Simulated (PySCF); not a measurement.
**How long do these jobs take?**

Single jobs in PySCF with density fitting, those on clusters of several parts including the runs of the parts alone, on shared hosts, each launched as `OMP_NUM_THREADS=1 python cluster_run.py task.json out`; times are rough.

```
system (of a reaction: its main species)  parts or species                                                                                                              job  basis functions  threads × CPU  wall time  peak memory (GiB)
        carbon disulfide and methylamine                 2                                                       NMR shieldings, PBE0/pcSseg-1, charges and field gradients              124   1 × AMD EPYC       27 s               0.57
           bromine and hydrogen fluoride                 2  interaction energy with counterpoise and decomposition, PBE0-D3(BJ)/def2-TZVPD, grids of densities and orbitals              163   1 × AMD EPYC       41 s               0.56
              fluoromethane and ethylene                 2                                    interaction energy with counterpoise and decomposition, PBE0-D3(BJ)/def2-TZVP              166   1 × AMD EPYC       37 s               0.56
            ammonia and pyridine N-oxide                 2                                    interaction energy with counterpoise and decomposition, PBE0-D3(BJ)/def2-SVPD              227   1 × AMD EPYC    2.5 min               0.66
     C4H7O2(-) and 2 × hydrogen fluoride                 3                                             interaction energy with counterpoise and decomposition, M06-2X/6-31G               90   1 × AMD EPYC    2.2 min               0.55
```

```json
{"system (of a reaction: its main species)": "ammonia and pyridine N-oxide", "parts or species": "2", "job": "core levels, SCAN, 3 core holes", "basis functions": "183", "threads × CPU": "1 × AMD EPYC"}
{"system (of a reaction: its main species)": "CBF3N(-) and 2 × sulfur dioxide", "parts or species": "3", "job": "NMR shieldings, PBE0/pcSseg-1, charges and field gradients", "basis functions": "218", "threads × CPU": "1 × AMD EPYC"}
{"system (of a reaction: its main species)": "C5H5B and carbon monoxide", "parts or species": "2", "job": "core levels, SCAN, 2 core holes", "basis functions": "168", "threads × CPU": "1 × AMD EPYC"}
```

Estimate wall time and peak memory of the jobs in the second table.

ammonia and pyridine N-oxide, core levels: 2.9 min, 0.52 GiB; CBF3N(-) and 2 × sulfur dioxide, NMR shieldings: 2.1 min, 0.95 GiB; C5H5B and carbon monoxide, core levels: 60 s, 0.61 GiB.
